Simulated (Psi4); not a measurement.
**UM06-2X/def2-TZVP run of C2H4N (SMILES [H]/[C]=N/C)**

Aim: the vertical ionisation energy of C2H4N at UM06-2X/def2-TZVP, from 2 runs. 

The calculation is run with Psi4 1.11.

3 further runs of the same task are left out: 3 set aside as unsound or not needed.

## (1) The molecule

C2H4N has 7 atoms, charge 0, and is taken as a doublet. SMILES: `[H]/[C]=N/C`. Geometry: relaxed at GFN2-xTB.

Bond lengths: C1–N2 1.232 Å, N2–C3 1.426 Å, C1–H4 1.080 Å, C3–H5 1.093 Å, C3–H6 1.091 Å, C3–H7 1.093 Å. Angles: C1–N2–C3 129.9°, N2–C1–H4 120.9°, N2–C3–H5 111.1°, N2–C3–H6 107.6°, N2–C3–H7 111.5°, H5–C3–H6 108.9°, H5–C3–H7 108.7°, H6–C3–H7 109.0°.

## (2) Energy and gradient at UM06-2X/def2-TZVP

File input.json:

```json
{
  "schema_name": "qcschema_input",
  "schema_version": 1,
  "molecule": {
    "schema_name": "qcschema_molecule",
    "schema_version": 2,
    "symbols": ["C", "N", "C", "H", "H", "H", "H"],
    "geometry": [-2.33207322, -1.10643465, -1.40952782, -1.18357327, 0.01154623, 0.27812989, 1.45301042, 0.49934123, 0.54420333, -4.36014619, -1.32237365, -1.33182228, 2.51900492, -1.25814186, 0.74150963, 1.70723527, 1.62918958, 2.24994572, 2.19656096, 1.54687311, -1.07243847],
    "molecular_charge": 0,
    "molecular_multiplicity": 2,
    "fix_symmetry": "c1"
  },
  "driver": "gradient",
  "model": {
    "method": "m06-2x",
    "basis": "def2-TZVP"
  },
  "keywords": {
    "reference": "uks",
    "puream": true,
    "e_convergence": 1e-09,
    "d_convergence": 1e-08,
    "scf_type": "pk",
    "dft_radial_points": 99,
    "dft_spherical_points": 590,
    "maxiter": 200,
    "scf_properties": ["QUADRUPOLE", "DIPOLE", "LOWDIN_CHARGES"]
  }
}
```

Launch:

```
$ psi4 --qcschema input.json -n 1 --memory 1600MB
```

stdout, shortened:

```text
[...]
  Running in c1 symmetry.
[...]
  Nuclear repulsion =   65.905959982393142
[...]
  Multiplicity = 2
[...]
  Nalpha       = 12
  Nbeta        = 11
[...]
    Number of basis functions: 117
[...]
   @UKS iter   1:  -133.10019111474676   -4.60892e-01   4.91826e-03 DIIS/ADIIS
[...]
   @UKS iter  13:  -133.25859342580557   -1.36424e-11   7.85098e-09 DIIS
[...]
   @S^2 Observed:                7.538278974E-01
[...]
    Orbital Energies [Eh]
    ---------------------
    Alpha Occupied:
       1A    -14.773206     2A    -10.578373     3A    -10.572090
       4A     -1.051742     5A     -0.828876     6A     -0.647528
       7A     -0.560081     8A     -0.522940     9A     -0.505703
      10A     -0.425764    11A     -0.385076    12A     -0.249769
    Alpha Virtual:
      13A      0.025992    14A      0.090238    15A      0.137037
      16A      0.144863    17A      0.149354    18A      0.170009
      19A      0.220029    20A      0.235431    21A      0.240268
      22A      0.278565    23A      0.301055    24A      0.360786
      25A      0.374901    26A      0.411619    27A      0.438330
[...]
  @UKS Final Energy:  -133.25859342580557
   => Energetics <=
    Nuclear Repulsion Energy =             65.9059599823931421
    One-Electron Energy =                -308.9354578375121037
    Two-Electron Energy =                 118.9972462034613727
    DFT Exchange-Correlation Energy =      -9.2263417741479721
    Empirical Dispersion Energy =           0.0000000000000000
    VV10 Nonlocal Energy =                  0.0000000000000000
    Total Energy =                       -133.2585934258055715
[...]
 Multipole Moments:
 ------------------------------------------------------------------------------------
     Multipole            Electronic (a.u.)      Nuclear  (a.u.)        Total (a.u.)
 ------------------------------------------------------------------------------------
 L = 1.  Multiply by 2.5417464519 to convert [e a0] to [Debye]
 Dipole X            :         -1.9335668            2.2064148            0.2728480
 Dipole Y            :         -0.5110070            0.6031346            0.0921275
 Dipole Z            :         -0.4623381            0.5690615            0.1067233
 Magnitude           :                                                    0.3071212
 L = 2.  Multiply by 1.3450342976 to convert [e a0^2] to [Debye ang]
 Quadrupole XX       :        -94.5517038           82.6654700          -11.8862338
 Quadrupole XY       :        -26.3159698           27.0902206            0.7742508
[...]
  -Total Gradient:
     Atom            X                  Y                   Z
    ------   -----------------  -----------------  -----------------
       1       -0.016616308149    -0.011848867432    -0.016330081184
       2        0.020251809017     0.012892720098     0.017081424706
       3       -0.013734876552    -0.005364813071    -0.005655228351
       4        0.010896482017     0.003316664533     0.003205885311
       5        0.001439472761    -0.000700304623     0.000201671085
       6       -0.003609137761     0.000866287308     0.001931192787
       7        0.001340372652     0.000868359916    -0.000442186598
[...]
```

The result, in JSON:

```text
{
 "driver": "gradient",
 "model": {
  "method": "m06-2x",
  "basis": "def2-TZVP"
 },
 "success": true,
 "return_result": [-0.016616308149464572, -0.011848867431720839, -0.016330081183551087, 0.02025180901665634, 0.012892720098313562, 0.01708142470581478, -0.013734876551995668, -0.005364813071198708, -0.005655228350511601, 0.010896482017355422, 0.0033166645328423713, 0.003205885311475219, 0.001439472760880342, -0.0007003046233028387, 0.0002016710850341573, -0.003609137760703587, 0.0008662873080877848, 0.0019311927867000228, 0.0013403726521574594, 0.0008683599159979224, -0.00044218659832524765],
 "properties": {
  "calcinfo_nbasis": 117,
  "calcinfo_nmo": 117,
  "calcinfo_nalpha": 12,
  "calcinfo_nbeta": 11,
  "calcinfo_natom": 7,
  "nuclear_repulsion_energy": 65.90595998239314,
  "return_energy": -133.25859342580557,
  "return_gradient": [-0.016616308149464572, -0.011848867431720839, -0.016330081183551087, 0.02025180901665634, 0.012892720098313562, 0.01708142470581478, -0.013734876551995668, -0.005364813071198708, -0.005655228350511601, 0.010896482017355422, 0.0033166645328423713, 0.003205885311475219, 0.001439472760880342, -0.0007003046233028387, 0.0002016710850341573, -0.003609137760703587, 0.0008662873080877848, 0.0019311927867000228, 0.0013403726521574594, 0.0008683599159979224, -0.00044218659832524765],
  "scf_one_electron_energy": -308.9354578375121,
  "scf_two_electron_energy": 118.99724620346137,
  "scf_xc_energy": -9.226341774147972,
  "scf_dipole_moment": [0.27284803839308713, 0.0921275342289245, 0.1067233279177629],
  "scf_total_energy": -133.25859342580557,
  "scf_total_gradient": [-0.016616308149464572, -0.011848867431720839, -0.016330081183551087, 0.02025180901665634, 0.012892720098313562, 0.01708142470581478, -0.013734876551995668, -0.005364813071198708, -0.005655228350511601, 0.010896482017355422, 0.0033166645328423713, 0.003205885311475219, 0.001439472760880342, -0.0007003046233028387, 0.0002016710850341573, -0.003609137760703587, 0.0008662873080877848, 0.0019311927867000228, 0.0013403726521574594, 0.0008683599159979224, -0.00044218659832524765],
  "scf_iterations": 13
 }
}
```

Run time: 66 s. Hardware: 1 thread of AMD EPYC 9B45 (Zen 5), shared host; peak memory 0.71 GiB.

## (3) The singlet cation, same level

File job.py:

```python
import psi4

psi4.set_memory(1600000000)
psi4.set_num_threads(1)
psi4.core.set_output_file('output.dat', False)

m = psi4.geometry("""
1 1
C     -1.234080    -0.585500    -0.745890
N     -0.626320     0.006110     0.147180
C      0.768900     0.264240     0.287980
H     -2.307290    -0.699770    -0.704770
H      1.333000    -0.665780     0.392390
H      0.903430     0.862130     1.190620
H      1.162370     0.818570    -0.567510
units angstrom
symmetry c1
no_reorient
no_com
""")

options = {'basis': 'def2-TZVP', 'reference': 'rks', 'puream': True, 'e_convergence': 1e-09, 'd_convergence': 1e-08, 'scf_type': 'pk', 'dft_radial_points': 99, 'dft_spherical_points': 590}
psi4.set_options(options)

E = psi4.gradient("m06-2x")
print('gradient / Eh bohr^-1')
print(E.np.round(6))
```

Launch:

```
$ python job.py
```

output.dat, shortened:

```text
[...]
  Running in c1 symmetry.
[...]
  Nuclear repulsion =   65.905960009980760
[...]
  Multiplicity = 1
[...]
  Nalpha       = 11
  Nbeta        = 11
[...]
    Number of basis functions: 117
[...]
   @RKS iter   1:  -132.84894523658480   -2.09646e-01   4.09568e-03 DIIS/ADIIS
[...]
   @RKS iter  11:  -132.95619949971092   -5.24381e-11   9.84706e-09 DIIS
[...]
  @RKS Final Energy:  -132.95619949971092
   => Energetics <=
    Nuclear Repulsion Energy =             65.9059600099807597
    One-Electron Energy =                -302.3371288936623387
    Two-Electron Energy =                 112.5323052794484511
    DFT Exchange-Correlation Energy =      -9.0573358954777969
    Empirical Dispersion Energy =           0.0000000000000000
    VV10 Nonlocal Energy =                  0.0000000000000000
    Total Energy =                       -132.9561994997109196
[...]
 Multipole Moments:
 ------------------------------------------------------------------------------------
     Multipole            Electronic (a.u.)      Nuclear  (a.u.)        Total (a.u.)
 ------------------------------------------------------------------------------------
 L = 1.  Multiply by 2.5417464519 to convert [e a0] to [Debye]
 Dipole X            :         10.5202473          -11.4967347           -0.9764874
 Dipole Y            :          2.5357105           -2.9661897           -0.4304793
 Dipole Z            :          2.1251505           -2.6578431           -0.5326926
 Magnitude           :                                                    1.1927286
[...]
  -Total Gradient:
     Atom            X                  Y                   Z
    ------   -----------------  -----------------  -----------------
       1       -0.011451193635    -0.084235200688    -0.144118378316
       2        0.015937950765     0.087707504467     0.149072790590
       3       -0.032319001437    -0.024105053887    -0.035216721249
       4        0.014882615324     0.019649686745     0.030976125298
       5        0.007858735632     0.001968573050    -0.002129572741
       6       -0.003862117309     0.000415404072     0.001245948573
       7        0.008913908064    -0.001349440257     0.000172637449
[...]
```

Standard output:

```text
gradient / Eh bohr^-1
[[-0.011451 -0.084235 -0.144118]
 [ 0.015938  0.087708  0.149073]
 [-0.032319 -0.024105 -0.035217]
 [ 0.014883  0.01965   0.030976]
 [ 0.007859  0.001969 -0.00213 ]
 [-0.003862  0.000415  0.001246]
 [ 0.008914 -0.001349  0.000173]]
```

Wall time 37 s (1 thread of AMD EPYC 9B45 (Zen 5), shared host); peak memory 0.71 GiB.

## (4) Summary of results

At UM06-2X/def2-TZVP:

| quantity | value |
| --- | --- |
| doublet C2H4N: total energy | -133.25859 Eh |
| doublet C2H4N: dipole moment | 0.78 D |
| doublet C2H4N: HOMO energy (highest over α and β) | -6.80 eV |
| doublet C2H4N: LUMO energy (lowest over α and β) | -1.00 eV |
| doublet C2H4N: ⟨S²⟩ | 0.754 |
| doublet C2H4N: largest force on an atom | 1.515 eV/Å |
| singlet cation: total energy | -132.95620 Eh |
| singlet cation: HOMO energy | -17.89 eV |
| singlet cation: LUMO energy | -9.75 eV |
| singlet cation: HOMO–LUMO gap | 8.14 eV |
| singlet cation: largest force on an atom | 8.932 eV/Å |
| vertical ionisation energy (to the singlet cation) | 8.229 eV |

**Reading.** The vertical ionisation energy comes to 8.23 eV (794 kJ/mol). The largest force (doublet C2H4N) is 1.52 eV/Å: the shape isn't a stationary point for this species at this level. Only the singlet of the ionised species was computed; a triplet could lie lower.
